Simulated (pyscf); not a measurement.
Addition across a multiple bond or ene-type step: `[CH3][N]([CH3])[Ti](=[NH])[N]([CH3])[CH3]` + `[NH3]` → `[CH3][N]([CH3])[Ti]([NH2])([NH2])[N]([CH3])[CH3]`

Gas phase, singlet surface, charge 0. Bonds broken: N22–H23. Bonds formed: Ti1–N22, N5–H23. Structures and frequencies: ωB97X-D3(BJ)/def2-SVP in PySCF.

Transition state (Å):

```xyz
25

Ti    -0.3926     0.5160    -0.3657
N     -0.9056     1.8150     0.8872
C     -1.8409     1.3091     1.8667
C     -0.6093     3.2226     1.0011
N      0.4038     1.2046    -1.7589
N      0.3832    -1.0756     0.3259
C      0.4497    -1.5016     1.7051
C      1.1247    -1.9463    -0.5646
H     -2.8044     1.8563     1.8409
H     -2.0732     0.2446     1.6674
H     -1.4497     1.3680     2.9026
H      0.0741     3.5212     0.1940
H     -0.1313     3.4634     1.9719
H     -1.5267     3.8406     0.9258
H      1.0784     1.3791    -2.4976
H     -0.0025    -2.5041     1.8504
H     -0.0804    -0.7964     2.3637
H      1.4970    -1.5630     2.0644
H      0.7107    -2.9753    -0.5694
H      2.1915    -2.0243    -0.2712
H      1.0905    -1.5605    -1.5950
N     -1.9221     0.1679    -1.7388
H     -0.8060     0.7893    -2.1719
H     -2.1281    -0.7632    -2.0920
H     -2.7715     0.7263    -1.7116
```

One imaginary mode, 1716i cm⁻¹; descent along it reached the two sides named, in the forms told below.

```csv
bond,change,reactant side (Å),saddle,product side
N22–H23,breaks,1.021,1.349,3.3
Ti1–N22,forms,2.205,2.085,1.898
N5–H23,forms,3.1,1.344,1.017
```

Electronic energies relative to the separated reactants (eV):

| level | barrier | reaction energy | reverse barrier |
|---|---|---|---|
| ωB97X-D3(BJ)/def2-TZVP | -0.64 | -2.33 | 1.68 |
| PBE/def2-TZVP | -0.61 | -2.02 | 1.41 |
| r²SCAN/def2-TZVP | -0.71 | -2.24 | 1.53 |
| B3LYP-D3(BJ)/def2-TZVP | -0.60 | -2.25 | 1.65 |
| PBE0-D3(BJ)/def2-TZVP | -0.70 | -2.26 | 1.56 |
| M06-2X/def2-TZVP | -0.74 | -2.43 | 1.68 |
| ωB97M-D3(BJ)/def2-TZVP | -0.53 | -2.19 | 1.66 |
| HF/def2-TZVP | -0.05 | -2.30 | 2.25 |

With ωB97M-D3(BJ)/def2-TZVP energies and thermal terms (ideal gas, 1 atm, RRHO with modes under 100 cm⁻¹ raised to 100, one conformer, R ln 2 for chiral ones without a mode under 150 cm⁻¹), in eV:

```csv
T (K),ΔH‡,ΔG‡,ΔH,ΔG
298,-0.61,-0.12,-2.16,-1.72
600,-0.59,0.38,-2.11,-1.28
900,-0.56,0.86,-2.05,-0.88
1200,-0.52,1.33,-2.00,-0.50
```

On the reactant side the descent ends in an adduct with a N–Ti contact, 1.53 eV under the separated species and 0.89 eV under the saddle at ωB97X-D3(BJ)/def2-TZVP. At ωB97X-D3(BJ)/def2-TZVP, PBE, r²SCAN, B3LYP-D3(BJ), PBE0-D3(BJ), M06-2X, ωB97M-D3(BJ)/def2-TZVP, HF the saddle lies under the separated reactants, which points to a path from their complex (located at ωB97X-D3(BJ) alone). What is counted as formed (N–Ti) is already present as a longer contact in the reactant adduct; forming that adduct is a step of its own. At the saddle there is also a short H–Ti contact that neither side keeps. H₃C–N(CH₃)–Ti(=NH)–N(CH₃)–CH₃ lies 0.81 eV over its isomer H₃C–CH₂–N(CH₂–CH₃)–Ti(=NH)–NH₂ (electronic energy, ωB97M-D3(BJ)/def2-TZVP). One saddle was located; it need not be the lowest between these sides.
